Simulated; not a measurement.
The same path of AlH3O + H2 (7 atoms, charge 0, multiplicity 1) was run twice with different band settings. Lost on the way: H6–H7. Made: Al1–H6, O2–H7.

The calculation used RKS B3LYP-D4/def2-SVP.

Relaxed end points:

```xyz
7
Properties=species:S:1:pos:R:3
Al -0.052 -0.162 0.197
O -0.070 -0.622 1.846
H -0.855 -0.744 2.387
H 1.372 -0.123 -0.478
H -1.408 0.088 -0.583
H 0.107 2.347 0.540
H 0.145 2.064 1.247
```

```xyz
7
Properties=species:S:1:pos:R:3
Al 0.026 0.482 -0.150
O -0.034 0.145 1.864
H -0.826 -0.328 2.161
H 1.358 -0.262 -0.604
H -1.379 -0.218 -0.469
H 0.054 2.081 -0.049
H 0.040 0.947 2.404
```

Common settings: spring 5.0 eV/Å²; optimiser quadratic models (default); start path through a guess of the saddle point; force threshold 0.05 eV/Å; iteration limit 60; end points relaxed.

| run | movable images | climbing image |
| --- | --- | --- |
| 1 | 7 | yes |
| 2 | 1 | no |

Problem. What does each run give, and how far can it be trusted?

Solution. Run 1: converged after 9 iterations, highest image 0.921 eV above the first end. A vibrational analysis at the climbing image gives one clearly imaginary mode, 1249i cm⁻¹: a first-order saddle point.
Run 2: converged after 6 iterations, highest image 0.887 eV above the first end. No image climbed, so the highest image needn't sit at the top of the path. So few images can step over the top or miss a turn of the path.
The orbitals stay closed-shell, which can raise the energy where a bond breaks towards radicals; this wasn't checked here.

Wall-clock times: B3LYP-D4/def2-SVP relaxation (2 runs, 7 atoms), 18 to 27 s each; B3LYP-D4/def2-SVP vibrational analysis, 57 s; B3LYP-D4/def2-SVP path search (2 runs, 7 atoms), 17 s to 2.2 min each. They ran on one thread of Arm Neoverse N1. The times give a sense of scale, and aren't a controlled comparison. The hosts were shared, and the program was a development build.
